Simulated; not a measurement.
Input file:

```yaml
crystal:
  periodic: [false, false, false]
  atoms:
    - {symbol: C, position_ang: [-1.334790, 0.000000, 0.000000]}
    - {symbol: H, position_ang: [-1.697996, 1.027301, 0.000000]}
    - {symbol: H, position_ang: [-1.697996, -0.513650, 0.889668]}
    - {symbol: H, position_ang: [-1.697996, -0.513650, -0.889669]}
    - {symbol: H, position_ang: [-0.321790, 0.000000, 0.000000]}
    - {symbol: O, position_ang: [1.343210, 0.000000, 0.000000]}
basis:
  gaussian: {orbitals: cc-pVDZ}
magnetization: {spin_polarized: true, initial_magnetization: 2}
correlation: {method: bccd, electrons: outside_noble_gas}
output: {forces: true}
```

```sh
$ dft run in.yaml --threads 1 --pin off --events-out ev --progress --plain --max-ram 2393MiB
```

The program prints:

```
428 factors; integrals over basis functions are off by at most 1.2e-3 eV
mean field evaluation 1: about -3126.7091 eV, gradient 1.6e1 eV
mean field evaluation 2: about -3126.7498 eV, gradient 1.6e1 eV
mean field evaluation 4: about -3128.4328 eV, gradient 2.0e0 eV
mean field evaluation 8: about -3128.4825 eV, gradient 1.9e-1 eV
mean field evaluation 16: about -3128.4832 eV, gradient 1.3e-6 eV
mean field evaluation 32: about -3128.4832 eV, gradient 6.1e-5 eV
mean field evaluation 64: about -3128.4832 eV, gradient 2.5e-6 eV
mean field evaluation 96: about -3128.4832 eV, gradient 8.8e-2 eV
mean field evaluation 128: about -3128.2342 eV, gradient 1.2e-4 eV
mean field evaluation 160: about -3128.4831 eV, gradient 1.9e-2 eV
...
cycle  13  -8.30569048 eV  change    7.8e-9 eV  update   1.5e-8
cycle  14  -8.30569049 eV  change   -1.5e-8 eV  update   1.2e-8
cycle  15  -8.30569050 eV  change   -4.1e-9 eV  update   8.1e-9
cycle  16  -8.30569050 eV  change   -4.5e-9 eV  update   6.8e-9
cycle  17  -8.30569050 eV  change   -1.8e-9 eV  update   5.7e-9
cycle  18  -8.30569050 eV  change   3.4e-10 eV  update   5.2e-9
cycle   1  -8.30569009 eV  update   5.9e-8
cycle   2  -8.30569003 eV  change    5.3e-8 eV  update   1.5e-8
cycle   3  -8.30569003 eV  change    6.3e-9 eV  update   4.0e-9
cycle   4  -8.30569003 eV  change   6.3e-10 eV  update   1.4e-9
the calculation of the forces begins
Total energy: -3136.78888403 eV, -115.2748652963 hartree
Atom 0 at    -1.334790     0.000000     0.000000 Å, force    -3.668379    -0.025541    -0.000000 eV/Å
Atom 1 at    -1.697996     1.027301     0.000000 Å, force    -0.203466     0.435049    -0.000000 eV/Å
Atom 2 at    -1.697996    -0.513650     0.889668 Å, force    -0.204062    -0.206345     0.376220 eV/Å
Atom 3 at    -1.697996    -0.513650    -0.889669 Å, force    -0.204062    -0.206345    -0.376220 eV/Å
Atom 4 at    -0.321790     0.000000     0.000000 Å, force     3.135288    -0.000127     0.000000 eV/Å
Atom 5 at     1.343210     0.000000     0.000000 Å, force     1.144680     0.003309     0.000000 eV/Å
Dipole moment:    -0.013091     0.000190     0.000000 e Å
```

Forces (eV/Å):
```
C   -3.668 -0.026  0.000
H   -0.203  0.435  0.000
H   -0.204 -0.206  0.376
H   -0.204 -0.206 -0.376
H    3.135  0.000  0.000
O    1.145  0.003  0.000
```

Ran on 1 thread of Arm Neoverse V2, shared host: 14 s wall, 0.26 GiB peak host memory.
